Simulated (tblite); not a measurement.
# A workflow on MgHOF (SMILES [OH][Mg][F])

Aim: a structure relaxation (GFN1-xTB), then the harmonic vibrations, then the polarisability, then the charge distribution (GFN1-xTB) of MgHOF. The job is set up through a Python script.

Program for the calculation: tblite 0.8.0.

3 further runs of the same task are left out: 3 set aside as unsound or not needed.

**1. The molecule**

MgHOF: 4 atoms, total charge 0, spin state singlet. SMILES: `[OH][Mg][F]`. The shape is that of a PBE0-D4/def2-TZVP optimisation. The run starts from this shape.

Bond lengths: O1–Mg2 1.754 Å, Mg2–F3 1.751 Å, O1–H4 0.947 Å. Angles: O1–Mg2–F3 178.3°, Mg2–O1–H4 165.3°.

**2. A structure relaxation at GFN1-xTB (run 1)**

The input, script.py:

```python
# GFN1-xTB geometry optimisation
import json
import numpy as np
from tblite.interface import Calculator
from scipy.optimize import minimize

symbols = ["O", "Mg", "F", "H"]
numbers = np.array([8, 12, 9, 1])
positions = np.array([  # bohr
    [-0.041196, 1.983457, -0.411771],
    [-0.054613, -1.279723, 0.164784],
    [-0.152501, -4.544980, 0.689561],
    [0.353190, 3.727296, -0.480935],
])

calc = Calculator("GFN1-xTB", numbers, positions, charge=0, uhf=0)
calc.set("verbosity", 0)
calc.set("accuracy", 0.1)
last, frames, energies, grads = [None], [], [], []

def fun(x):
    calc.update(x.reshape(-1, 3))
    last[0] = calc.singlepoint(last[0])
    return float(last[0].get('energy')), last[0].get('gradient').ravel()

def show(x):
    e, g = fun(x)
    frames.append(x.reshape(-1, 3).tolist())
    energies.append(e)
    grads.append(g.reshape(-1, 3).tolist())
    print(f"{len(energies) - 1:4d} {e:16.9f} {np.abs(g).max():12.3e} {np.linalg.norm(g):12.3e}")

print("step      energy/Eh       max grad     grad norm")
show(positions.ravel())
opt = minimize(fun, positions.ravel(), jac=True, method="BFGS", callback=show, options={"gtol": 0.0001, "maxiter": 500})
print("converged:", opt.success, "-", opt.message)
fun(opt.x)
res = last[0]
final = opt.x.reshape(-1, 3)
print("final geometry (angstrom)")
for s, p in zip(symbols, final * 0.529177210903):
    print(f"{s:<2} {p[0]:12.6f} {p[1]:12.6f} {p[2]:12.6f}")
print(f"E(total): {res.get('energy') * 2625.4996:.8f} kJ/mol")
eps = np.atleast_2d(res.get("orbital-energies")) * 27.211386
occ = np.atleast_2d(res.get("orbital-occupations"))
filled = occ.sum(axis=0) if eps.shape[0] == 1 else occ[0]
homo = np.nonzero(filled > 0.5)[0].max()
print(f"HOMO {eps[0, homo]:.4f} eV")
if homo + 1 < eps.shape[1]:
    print(f"LUMO {eps[0, homo + 1]:.4f} eV, gap {eps[0, homo + 1] - eps[0, homo]:.4f} eV")
mu = res.get("dipole") * 2.541746
print(f"Dipole moment: {np.linalg.norm(mu):.4f} D, components " + " ".join(f"{c:.4f}" for c in mu))
q = res.get("charges")
print("Charges:", " ".join(f"{s}{i + 1}={c:+.4f}" for i, (s, c) in enumerate(zip(symbols, q))))
out = {k: np.asarray(res.get(k)).tolist() for k in ("energy", "gradient", "charges", "dipole", "orbital-energies", "orbital-occupations")}
out.update(symbols=symbols, positions=(positions * 0.529177210903).tolist(), final=final.tolist(), frames=frames, step_energies=energies, grads=grads, success=bool(opt.success))
json.dump(out, open("results.json", "w"))
```

Launch:

```bash
$ python script.py
```

What it wrote:

```text
step      energy/Eh       max grad     grad norm
   0    -11.091900940    2.249e-02    2.912e-02
   1    -11.092513758    1.545e-02    1.956e-02
   2    -11.093305173    1.669e-02    2.139e-02
   3    -11.094179818    1.694e-02    2.248e-02
   4    -11.094452602    8.788e-03    1.254e-02
   5    -11.094570111    2.793e-03    5.424e-03
   6    -11.094597941    2.999e-03    5.278e-03
   7    -11.094649519    3.173e-03    5.386e-03
   8    -11.094745294    3.571e-03    7.002e-03
   9    -11.094924373    7.764e-03    1.100e-02
  10    -11.095249745    1.370e-02    1.796e-02
  11    -11.095537181    1.963e-02    3.038e-02
  12    -11.095764850    1.648e-02    2.176e-02
  13    -11.096089455    1.075e-02    1.374e-02
  14    -11.096236223    5.236e-03    6.947e-03
  15    -11.096276898    3.659e-03    5.356e-03
  16    -11.096320810    1.083e-03    1.670e-03
  17    -11.096322646    3.483e-04    5.975e-04
  18    -11.096322964    2.293e-04    4.461e-04
  19    -11.096323473    3.110e-04    6.619e-04
  20    -11.096324370    5.851e-04    1.034e-03
  21    -11.096325977    9.200e-04    1.466e-03
  22    -11.096328758    1.275e-03    1.932e-03
  23    -11.096333019    1.568e-03    2.308e-03
  24    -11.096336593    1.376e-03    2.000e-03
  25    -11.096338286    7.490e-04    1.072e-03
  26    -11.096338874    9.716e-05    1.261e-04
converged: True - Optimization terminated successfully.
final geometry (angstrom)
O     -0.182630     0.989974    -0.306463
Mg     0.141945    -0.620243     0.182415
F     -0.138140    -2.273748     0.305916
H      0.234324     1.843717    -0.202169
E(total): -29133.43327537 kJ/mol
HOMO -13.2526 eV
LUMO -9.7606 eV, gap 3.4919 eV
Dipole moment: 3.8645 D, components 2.3645 2.9094 0.9377
Charges: O1=-0.6965 Mg2=+0.7906 F3=-0.4553 H4=+0.3612
```

It took 0.34 s on 1 thread of Intel Xeon 6975P-C (Granite Rapids), shared host.

The path in brief:

```
step  energy from the first frame kept (eV)  largest force (eV/Å)
   0                                 0.0000                1.1787
   2                                -0.0382                0.8700
   4                                -0.0694                0.4571
   6                                -0.0734                0.1933
   8                                -0.0774                0.2347
  10                                -0.0911                0.7394
  12                                -0.1051                0.8742
  14                                -0.1180                0.2745
  16                                -0.1203                0.0576
  18                                -0.1203                0.0138
  20                                -0.1204                0.0349
  22                                -0.1205                0.0708
  24                                -0.1207                0.0747
  26                                -0.1208                0.0051
```

After the run. Bond lengths: O1–Mg2 1.714 Å, Mg2–F3 1.682 Å, O1–H4 0.956 Å. Angles: O1–Mg2–F3 156.0°, Mg2–O1–H4 136.5°.

**3. Vibrational wavenumbers at GFN1-xTB (run 2)**

The input, input.xyz:

```xyz
4
start geometry
O     -0.182630     0.989974    -0.306463
Mg     0.141945    -0.620243     0.182415
F     -0.138140    -2.273748     0.305916
H      0.234324     1.843717    -0.202169
```

The input, script.py:

```python
import json
import numpy as np
from tblite.interface import Calculator
from tblite.interface import symbols_to_numbers
from ase.data import atomic_masses

symbols = list(map(str, np.loadtxt("input.xyz", skiprows=2, usecols=0, dtype=str, ndmin=1)))
numbers = np.array(symbols_to_numbers(symbols))
positions = np.loadtxt("input.xyz", skiprows=2, usecols=(1, 2, 3), ndmin=2) / 0.5291772

xtb = Calculator("GFN1-xTB", numbers, positions, charge=0, uhf=0)
xtb.set("verbosity", 0)
xtb.set("accuracy", 0.1)
sp = xtb.singlepoint()
h = 0.01  # bohr
n = positions.size
H, D = np.zeros((n, n)), np.zeros((n, 3))
for a in range(n):
    g, d = [], []
    for sign in (1, -1):
        x = positions.ravel().copy()
        x[a] += sign * h
        xtb.update(x.reshape(-1, 3))
        y = xtb.singlepoint()
        g.append(y.get('gradient').ravel())
        d.append(y.get('dipole'))
    H[a], D[a] = (g[0] - g[1]) / (2 * h), (d[0] - d[1]) / (2 * h)
mass = np.repeat(atomic_masses[numbers], 3)
H = (H + H.T) / 2 / np.sqrt(np.outer(mass, mass))
# project out translations and rotations
com = positions - atomic_masses[numbers] @ positions / atomic_masses[numbers].sum()
T = [np.tile(v, len(numbers)) for v in np.eye(3)] + [np.cross(com, v).ravel() for v in np.eye(3)]
U, sv, _ = np.linalg.svd((np.array(T) * np.sqrt(mass)).T)
Q = U[:, (sv > 1e-3 * sv.max()).sum():]
w, V = np.linalg.eigh(Q.T @ H @ Q)
freq = np.sign(w) * np.sqrt(np.abs(w)) * 5140.487
inten = (((Q @ V).T / np.sqrt(mass)) @ D) ** 2
inten = inten.sum(axis=1) * 974.88
print(f"E = {sp.get('energy'):.8f} Eh, max gradient {np.abs(sp.get('gradient')).max():.2e} Eh/bohr")
print("mode   frequency/cm^-1   IR/(km/mol)")
for i, (v, s) in enumerate(zip(freq, inten), 1):
    print(f"{i:4d} {v:14.2f} {s:14.3f}")
zpe = freq[freq > 0].sum() / 2 / 219474.63
print(f"imaginary modes: {(freq < -10).sum()}, zero-point energy {zpe:.6f} Eh = {zpe * 27.211386:.4f} eV")
out = {k: np.asarray(sp.get(k)).tolist() for k in ("energy", "gradient", "charges", "dipole", "orbital-energies", "orbital-occupations")}
out.update(symbols=symbols, positions=(positions * 0.529177210903).tolist(), frequencies=freq.tolist(), intensities=inten.tolist(), zpe=zpe)
json.dump(out, open("results.json", "w"))
```

Launch:

```bash
$ python script.py
```

What it wrote:

```text
E = -11.09633887 Eh, max gradient 9.69e-05 Eh/bohr
mode   frequency/cm^-1   IR/(km/mol)
   1         101.69         38.494
   2         209.85        139.543
   3         441.70        276.419
   4         498.76          2.712
   5         766.39        133.688
   6        3720.17         60.995
imaginary modes: 0, zero-point energy 0.013073 Eh = 0.3557 eV
```

It took 0.12 s on 1 thread of Intel Xeon 6975P-C (Granite Rapids), shared host.

**4. The polarisability at GFN1-xTB (run 3)**

input.xyz is that of step 3.

The input, script.py:

```python
import json
import numpy as np
from tblite.interface import Calculator
from tblite.library import ffi
from tblite.interface import symbols_to_numbers

symbols = list(map(str, np.loadtxt("input.xyz", skiprows=2, usecols=0, dtype=str, ndmin=1)))
numbers = np.array(symbols_to_numbers(symbols))
positions = np.loadtxt("input.xyz", skiprows=2, usecols=(1, 2, 3), ndmin=2) / 0.52917721

def dipole(field):
    xtb = Calculator("GFN1-xTB", numbers, positions, charge=0, uhf=0)
    xtb.set("verbosity", 0)
    xtb.set("accuracy", 0.01)
    xtb.add("electric-field", ffi.new("double[3]", list(field)))
    return xtb.singlepoint()

F = 0.001  # field step, atomic units
result = dipole([0.0, 0.0, 0.0])
alpha = np.array([(dipole(F * v).get('dipole') - dipole(-F * v).get('dipole')) / (2 * F) for v in np.eye(3)])
print(f"E = {result.get('energy'):.8f} Eh")
print("polarizability tensor (bohr^3)")
for row in alpha:
    print("".join(f"{v:12.4f}" for v in row))
w = np.linalg.eigvalsh((alpha + alpha.T) / 2)
print("principal values", np.round(w, 3), " isotropic %.3f" % w.mean())
out = {k: np.asarray(result.get(k)).tolist() for k in ("energy", "gradient", "charges", "dipole", "orbital-energies", "orbital-occupations")}
out.update(symbols=symbols, positions=(positions * 0.529177210903).tolist(), alpha=alpha.tolist())
json.dump(out, open("results.json", "w"))
```

Launch:

```bash
$ python script.py
```

What it wrote:

```text
E = -11.09633887 Eh
polarizability tensor (bohr^3)
     13.1843     -0.2356      0.9616
     -0.2357     32.5920     -3.8904
      0.9615     -3.8908     12.9852
principal values [11.695 13.723 33.344]  isotropic 19.587
```

Run time: 0.1 s. Hardware: 1 thread of Intel Xeon 6975P-C (Granite Rapids), shared host.

**5. The charge distribution at GFN1-xTB (run 4)**

The input, geom.xyz:

```xyz
4

O     -0.182630     0.989974    -0.306463
Mg     0.141945    -0.620243     0.182415
F     -0.138140    -2.273748     0.305916
H      0.234324     1.843717    -0.202169
```

The input, run.py:

```python
import json
import numpy as np
from tblite.interface import Calculator
from tblite.interface import symbols_to_numbers

symbols = list(map(str, np.loadtxt("geom.xyz", skiprows=2, usecols=0, dtype=str, ndmin=1)))
numbers = np.array(symbols_to_numbers(symbols))
positions = np.loadtxt("geom.xyz", skiprows=2, usecols=(1, 2, 3), ndmin=2) / 0.529177210903

def run(charge, uhf):
    calc = Calculator("GFN1-xTB", numbers, positions, charge=charge, uhf=uhf)
    calc.set("verbosity", 0)
    calc.add("spin-polarization", 1.0)
    return calc.singlepoint()

states = [[0, 0], [0, 2], [0, 4], [0, 6]]  # charge, unpaired electrons
runs = [run(q, n) for q, n in states]
e = np.array([x.get('energy') for x in runs])
for (q, n), x in zip(states, e):
    print(f"charge {q:+d}, {n} unpaired: E = {x:.8f} Eh, relative {(x - e[0]) * 627.5095:.4f} kcal/mol")
out = {k: np.asarray(runs[0].get(k)).tolist() for k in ("energy", "gradient", "charges", "dipole", "orbital-energies", "orbital-occupations")}
out.update(symbols=symbols, positions=(positions * 0.529177210903).tolist(), state_energies=e.tolist(), state_charges=[x.get("charges").tolist() for x in runs])
json.dump(out, open("results.json", "w"))
```

Launch:

```bash
$ python run.py
```

What it wrote:

```text
charge +0, 0 unpaired: E = -11.09633887 Eh, relative 0.0000 kcal/mol
charge +0, 2 unpaired: E = -10.94743450 Eh, relative 93.4389 kcal/mol
charge +0, 4 unpaired: E = -10.53872728 Eh, relative 349.9066 kcal/mol
charge +0, 6 unpaired: E = -10.03281705 Eh, relative 667.3700 kcal/mol
```

It took 0.1 s on 1 thread of Intel Xeon 6975P-C (Granite Rapids), shared host.

Atomic charges (e):

```
atom  Mulliken
  O1    -0.696
 Mg2    +0.791
  F3    -0.455
  H4    +0.361
```

**6. Results**

```
                                    quantity         value
    run 1, GFN1-xTB: total energy at the end  -11.09634 Eh
              run 1, GFN1-xTB: dipole moment        3.86 D
                run 1, GFN1-xTB: HOMO energy     -13.25 eV
                run 1, GFN1-xTB: LUMO energy      -9.76 eV
              run 1, GFN1-xTB: HOMO–LUMO gap       3.49 eV
   run 2, GFN1-xTB: largest force on an atom    0.005 eV/Å
 run 2, GFN1-xTB: lowest harmonic wavenumber      102 cm⁻¹
run 2, GFN1-xTB: highest harmonic wavenumber     3720 cm⁻¹
          run 2, GFN1-xTB: zero-point energy   34.3 kJ/mol
 run 3, GFN1-xTB: mean static polarisability    19.6 bohr³
```

In words: The optimisation (run 1, GFN1-xTB) took 26 steps and changed the energy by -0.121 eV. All 6 modes (run 2, GFN1-xTB) are real, so the shape is a minimum at this level. Mulliken charges (run 2, GFN1-xTB) run from -0.70 on O1 to +0.79 on Mg2.
